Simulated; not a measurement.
Basis-set extrapolation for C8H18, SMILES `CC(C)C(C)C(C)C` (PBE0-D4/def2-TZVP geometry, frozen core, the Gaussian-basis code of the program). Multiplicity 1, RHF reference.

|  | def2-TZVPP | def2-QZVPP |
| --- | --- | --- |
| HF | -313.536857 | -313.551667 |
| MP2 correlation | -1.429274 | -1.516130 |
| CCSD(T) correlation | -1.578209 | not run |

Energies in hartree. Use E(X) = E(∞) + A·exp(−7.88·√X) for Hartree–Fock and E(X) = E(∞) + B·X^(−2.97) for correlation, with X = 3 and 4, and add CCSD(T) minus MP2 of the smaller set to the MP2 limit.

Q: What is the CCSD(T) energy at the basis-set limit?

A: HF limit: -313.551667 + (-0.014810) × 0.13774 = -313.55371. MP2 limit: -1.516130 + (-0.086856) × 0.74074 = -1.58047. Higher-order term: -1.578209 − (-1.429274) = -0.14894. Total: -315.28312 hartree, 105.5 kcal/mol below CCSD(T)/def2-TZVPP.

Wall times of runs on this molecule (26 atoms): PBE0-D4/def2-TZVPP single point, 3.1 s; CCSD(T)/def2-TZVPP single point, 28 s. They ran on one NVIDIA H100 GPU, with 6 threads (processor not recorded). Some GPUs were shared with other jobs. The program was a development build.
